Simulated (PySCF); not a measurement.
PySCF was given this input, for NO2+ held at the bent geometry of neutral NO2 (the relaxed cation is linear):
```python
from pyscf import gto, scf, dft

mol = gto.Mole()
mol.atom = '''
    N     0.02634660   -0.00099173    0.29394606
    O     0.01046225    1.10203615   -0.12685565
    O    -0.03351552   -1.10116839   -0.13034716
'''
mol.basis = 'cc-pvdz'
mol.charge = 1
mol.verbose = 5
mol.build()

mf = dft.RKS(mol)
mf.xc = 'pbe0'
mf.kernel()
```

Task: What does this run give for the nuclear repulsion energy, number of basis functions, HOMO-LUMO gap, Mulliken (on the basis functions themselves) charges in atom order, total energy?

Result: 
```json
{
  "nuclear_repulsion_energy": "65.5670 Eh",
  "number_of_basis_functions": "42",
  "HOMO-LUMO gap": "5.78 eV",
  "Mulliken (on the basis functions themselves) charges in atom order": "N1 0.63, O2 0.18, O3 0.18",
  "total_energy": "-204.4728 Eh"
}
```
